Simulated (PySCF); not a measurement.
PBE against CAM-B3LYP for organic and small non-metal molecules: dipole moment.

Values in D, from PySCF. Where two bases are given, the first is that of PBE. CAM-B3LYP is a level with its own limits.

```json
[
 {"system": "acetonitrile singlet", "basis": "def2-TZVP", "PBE": "3.94", "CAM-B3LYP": "4.05", "PBE − CAM-B3LYP": "-0.11"},
 {"system": "C=Cc1ccc(OCCO)cc1 singlet", "basis": "def2-SVP", "PBE": "2.64", "CAM-B3LYP": "2.39", "PBE − CAM-B3LYP": "0.25"},
 {"system": "COCOC(=O)C(C)C singlet", "basis": "def2-SVP", "PBE": "1.33", "CAM-B3LYP": "1.41", "PBE − CAM-B3LYP": "-0.08"},
 {"system": "[CH]F singlet", "basis": "def2-TZVP", "PBE": "1.49", "CAM-B3LYP": "1.52", "PBE − CAM-B3LYP": "-0.03"},
 {"system": "diglyme singlet", "basis": "def2-SVP", "PBE": "1.12", "CAM-B3LYP": "1.29", "PBE − CAM-B3LYP": "-0.16"},
 {"system": "ethylamine singlet", "basis": "def2-TZVP", "PBE": "1.25", "CAM-B3LYP": "1.33", "PBE − CAM-B3LYP": "-0.07"},
 {"system": "water singlet", "basis": "def2-TZVP", "PBE": "2.05", "CAM-B3LYP": "2.13", "PBE − CAM-B3LYP": "-0.08"},
 {"system": "CC(C)C(=O)OCCO singlet", "basis": "def2-SVP", "PBE": "1.71", "CAM-B3LYP": "1.83", "PBE − CAM-B3LYP": "-0.12"},
 {"system": "COC(C)=O singlet", "basis": "def2-TZVP", "PBE": "1.85", "CAM-B3LYP": "1.93", "PBE − CAM-B3LYP": "-0.08"},
 {"system": "C1CS1 singlet", "basis": "def2-TZVP", "PBE": "1.84", "CAM-B3LYP": "1.91", "PBE − CAM-B3LYP": "-0.07"},
 {"system": "C=CCCc1cccs1 singlet", "basis": "def2-SVP", "PBE": "0.34", "CAM-B3LYP": "0.35", "PBE − CAM-B3LYP": "-0.01"},
 {"system": "Cc1ccsc1-c1ccccc1F singlet", "basis": "def2-SVP", "PBE": "0.79", "CAM-B3LYP": "0.98", "PBE − CAM-B3LYP": "-0.19"},
 {"system": "CC(C)/C=C\\C#N singlet", "basis": "def2-TZVP", "PBE": "4.11", "CAM-B3LYP": "4.26", "PBE − CAM-B3LYP": "-0.15"},
 {"system": "CC(C)c1ccccc1O singlet", "basis": "def2-SVP", "PBE": "1.34", "CAM-B3LYP": "1.35", "PBE − CAM-B3LYP": "-0.02"},
 {"system": "c1ccc(Sc2ccco2)cc1 singlet", "basis": "def2-SVP", "PBE": "1.31", "CAM-B3LYP": "1.37", "PBE − CAM-B3LYP": "-0.06"},
 {"system": "C#C/C=C\\S singlet", "basis": "def2-TZVP", "PBE": "0.25", "CAM-B3LYP": "0.36", "PBE − CAM-B3LYP": "-0.10"},
 {"system": "C#Cc1cccc(F)c1 singlet", "basis": "def2-TZVP", "PBE": "1.19", "CAM-B3LYP": "1.41", "PBE − CAM-B3LYP": "-0.21"}
]
```

The mean difference from CAM-B3LYP is -0.08 D (median -0.08) and the mean absolute one 0.11 D (median 0.08); PBE lies above in 1 and below in 16 of 17 cases. It is closest for C=CCCc1cccs1 singlet (-0.01), CC(C)c1ccccc1O singlet (-0.02), [CH]F singlet (-0.03) and furthest off for C=Cc1ccc(OCCO)cc1 singlet (0.25), C#Cc1cccc(F)c1 singlet (-0.21), Cc1ccsc1-c1ccccc1F singlet (-0.19).
